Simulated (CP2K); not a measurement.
# SiNH4O (SMILES [NH][SiH2]O): PM6

Aim: the energy difference between two shapes of SiNH4O at PM6, from 2 runs. 

The results are computed with CP2K 2026.2.

2 further runs of the same task are left out: 1 that didn't finish, 1 set aside as unsound or not needed.

## (1) The structure to begin with

The species is SiNH4O (7 atoms), meant as a doublet with charge 0. As SMILES, `[NH][SiH2]O`. Geometry: relaxed at PBE0-D4/def2-TZVP. This is one conformer, not always the lowest.

Bond lengths: N1–Si2 1.741 Å, Si2–O3 1.637 Å, N1–H4 1.022 Å, Si2–H5 1.484 Å, Si2–H6 1.493 Å, O3–H7 0.959 Å. Angles: N1–Si2–O3 110.5°, N1–Si2–H5 113.2°, N1–Si2–H6 105.1°, O3–Si2–H5 105.4°, O3–Si2–H6 112.1°, Si2–N1–H4 114.4°, Si2–O3–H7 117.6°, H5–Si2–H6 110.7°.

## (2) Energy and gradient at PM6

molecule.xyz reads:

```xyz
7

N     -1.219700    -0.362600     0.666700
Si     0.116600     0.212100    -0.290000
O      1.398500    -0.795100    -0.146900
H     -2.101000     0.125500     0.496300
H     -0.184300     0.263000    -1.742100
H      0.414600     1.577200     0.236200
H      1.636600    -1.088000     0.734200
```

molecule.inp reads:

```
&GLOBAL
  PROJECT_NAME molecule
  RUN_TYPE ENERGY_FORCE
  PRINT_LEVEL MEDIUM
&END

&FORCE_EVAL
  METHOD QS
  &DFT
    MULTIPLICITY 2
    UKS T
    &QS
      METHOD PM6
      EPS_DEFAULT 1.0E-10
      &SE
        &COULOMB
          CUTOFF [angstrom] 50
          RC_RANGE [angstrom] 0
        &END
        &EXCHANGE
          CUTOFF [angstrom] 50
          RC_RANGE [angstrom] 0
        &END
      &END
    &END
    &POISSON
      PERIODIC NONE
      POISSON_SOLVER ANALYTIC
    &END
    &SCF
      SCF_GUESS ATOMIC
      EPS_SCF 1.0E-07
      MAX_SCF 40
      &OT
        MINIMIZER DIIS
        PRECONDITIONER FULL_ALL
      &END
      &OUTER_SCF
        EPS_SCF 1.0E-07
        MAX_SCF 5
      &END
    &END
    &PRINT
      &MOMENTS
        PERIODIC F
        REFERENCE COM
        MAX_MOMENT 1
      &END
      &MO_CUBES
        NLUMO 1
        NHOMO -1
        WRITE_CUBE F
      &END
      &HIRSHFELD OFF
      &END
    &END
  &END
  &SUBSYS
    &CELL
      ABC 13.7 12.7 12.5
      PERIODIC NONE
    &END
    &TOPOLOGY
      COORD_FILE_NAME molecule.xyz
      COORD_FILE_FORMAT XYZ
      &CENTER_COORDINATES
      &END
    &END
  &END
  &PRINT
    &FORCES ON
    &END
  &END
&END
```

Started as:

```
OMP_NUM_THREADS=1 cp2k.psmp molecule.inp > molecule.out
```

Output:

```text
CP2K| version string:                                       CP2K version 2026.2
[...]
 GLOBAL| Method name                                                        CP2K
[...]
 GLOBAL| Run type                                                   ENERGY_FORCE
[...]
                             - Atoms:                                          7
[...]
                             - Spherical basis functions:                     21
[...]
 Number of electrons:                                                         10
[...]
     1 OT DIIS     0.15E+00    0.0     0.18701455       -18.4889370116 -1.85E+01
[...]
    24 OT DIIS     0.15E+00    0.0     0.00000006       -21.9774308242 -3.38E-12
  *** SCF run converged in    24 steps ***
  Core-core repulsion energy [eV]:                            798.33493665386106
  Core Hamiltonian energy [eV]:                              -982.75779624632639
  Two-electron integral energy [eV]:                         -827.22689349220866
  Electronic energy [eV]:                                   -1396.37124299243055
  Total energy [eV]:                                         -598.03630633856972
  Atomic reference energy [eV]:                               596.71528827697875
  Heat of formation [kcal/mol]:                               -30.46340260973001
[...]
 SE_DIPOLE| Moment [Debye]          0.47532075      -1.04221845      -0.52113982
 SE_DIPOLE| Derivative [a.u.]       0.00000000       0.00000000       0.00000000
 *** WARNING in qs_scf_post_se.F:140 :: Printing of MO cube files not ***
 *** implemented for Semi-Empirical method.                           ***
 ENERGY| Total FORCE_EVAL ( QS ) energy [hartree]            -21.977430824213336
 FORCES| Atomic forces [hartree/bohr]
 FORCES|   Atom     x               y               z               |f|
 FORCES|      1 -1.36743303E-02  1.06414098E-02 -1.24288518E-03   1.73715766E-02
 FORCES|      2  3.26039422E-03  2.23321090E-02 -2.81212545E-02   3.60577068E-02
 FORCES|      3  5.15647358E-05  3.22331260E-03  1.64836302E-02   1.67959063E-02
 FORCES|      4 -2.58701310E-03 -8.49387661E-03  7.27909300E-03   1.14814534E-02
 FORCES|      5  1.53551492E-03 -3.09236467E-03  1.13665793E-02   1.18793792E-02
 FORCES|      6 -1.58596369E-03 -1.37254694E-02 -5.52588117E-04   1.38278395E-02
 FORCES|      7  1.29998332E-02 -1.08851207E-02 -5.21257465E-03   1.77384455E-02
 FORCES| Sum     8.32667268E-17 -1.66533454E-16  1.24900090E-16
 FORCES| Total atomic force                                       2.24202524E-16
[...]
```

Run time: 1.7 s. Hardware: 1 thread of Arm Neoverse N1, shared host; peak memory 0.14 GiB.

## (3) The distorted shape

molecule.xyz reads:

```xyz
7

N     -1.044434    -0.350946     0.595043
Si     0.302745     0.414608    -0.293586
O      1.377164    -0.753423    -0.259009
H     -2.041575     0.089072     0.341463
H     -0.167152    -0.000867    -1.796360
H      0.231946     1.542143     0.210210
H      1.692563    -1.216018     0.831550
```

molecule.inp: that of step 2 with these lines changed.

```diff
@@ -7,6 +7,6 @@
 &FORCE_EVAL
-  METHOD QS
+  METHOD QUICKSTEP
   &DFT
     MULTIPLICITY 2
-    UKS T
+    SPIN_POLARIZED T
     &QS
@@ -42,2 +42,3 @@
     &END
+    ! extra output
     &PRINT
@@ -59,3 +60,3 @@
     &CELL
-      ABC 13.7 12.7 12.5
+      ABC 13.7 12.8 12.6
       PERIODIC NONE
```

Started as:

```
OMP_NUM_THREADS=1 cp2k.psmp molecule.inp > molecule.out
```

Output:

```text
CP2K| version string:                                       CP2K version 2026.2
[...]
 GLOBAL| Method name                                                        CP2K
[...]
 GLOBAL| Run type                                                   ENERGY_FORCE
[...]
                             - Atoms:                                          7
[...]
                             - Spherical basis functions:                     21
[...]
 Number of electrons:                                                         10
[...]
     1 OT DIIS     0.15E+00    0.0     0.18413183       -18.6023758790 -1.86E+01
[...]
    19 OT DIIS     0.15E+00    0.0     0.00000004       -21.9055329780 -3.60E-12
  *** SCF run converged in    19 steps ***
  Core-core repulsion energy [eV]:                            800.18685061184874
  Core Hamiltonian energy [eV]:                              -980.47977635696100
  Two-electron integral energy [eV]:                         -831.57388140094406
  Electronic energy [eV]:                                   -1396.26671705743297
  Total energy [eV]:                                         -596.07986644558423
  Atomic reference energy [eV]:                               596.71528827697875
  Heat of formation [kcal/mol]:                                14.65317669727433
[...]
 SE_DIPOLE| Moment [Debye]         -0.97138215      -1.35710434      -0.91570364
 SE_DIPOLE| Derivative [a.u.]       0.00000000       0.00000000       0.00000000
 *** WARNING in qs_scf_post_se.F:140 :: Printing of MO cube files not ***
 *** implemented for Semi-Empirical method.                           ***
 ENERGY| Total FORCE_EVAL ( QS ) energy [hartree]            -21.905532977955112
 FORCES| Atomic forces [hartree/bohr]
 FORCES|   Atom     x               y               z               |f|
 FORCES|      1 -3.75775969E-02  3.06399514E-02 -1.08001989E-02   4.96742056E-02
 FORCES|      2 -6.79007368E-02 -9.94491676E-02 -8.02409116E-02   1.44704011E-01
 FORCES|      3  5.39070087E-02 -3.57183733E-02  9.19560215E-02   1.12417426E-01
 FORCES|      4  3.95531586E-02 -2.23597240E-02  1.15926037E-02   4.68913433E-02
 FORCES|      5  1.65791609E-02  2.35123862E-02  3.83500068E-02   4.79418804E-02
 FORCES|      6  1.48657831E-02  7.59338953E-02  2.95509701E-02   8.28263714E-02
 FORCES|      7 -1.94267777E-02  2.74410321E-02 -8.04084914E-02   8.71546638E-02
 FORCES| Sum    -4.02455846E-16  1.11022302E-16 -6.93889390E-17
 FORCES| Total atomic force                                       4.23215648E-16
[...]
```

It took 1.6 s on 1 thread of Arm Neoverse N1, shared host; peak memory 0.14 GiB.

## (4) Summary of results

At PM6:

```
                                                  quantity           value
                                 first shape: total energy    -21.97743 Eh
                                first shape: dipole moment          1.26 D
    first shape: heat of formation at this unrelaxed shape  -30.5 kcal/mol
                     first shape: largest force on an atom      1.854 eV/Å
                             distorted shape: total energy    -21.90553 Eh
                            distorted shape: dipole moment          1.90 D
distorted shape: heat of formation at this unrelaxed shape   14.7 kcal/mol
                 distorted shape: largest force on an atom      7.441 eV/Å
                    energy change with the atoms displaced        1.956 eV
```

**Reading.** With the atoms displaced the energy rises by 1.96 eV (45 kcal/mol). The first shape isn't relaxed at this level, so the change isn't measured from a minimum. The largest force (first shape) is 1.85 eV/Å: the shape isn't a stationary point for this species at this level.
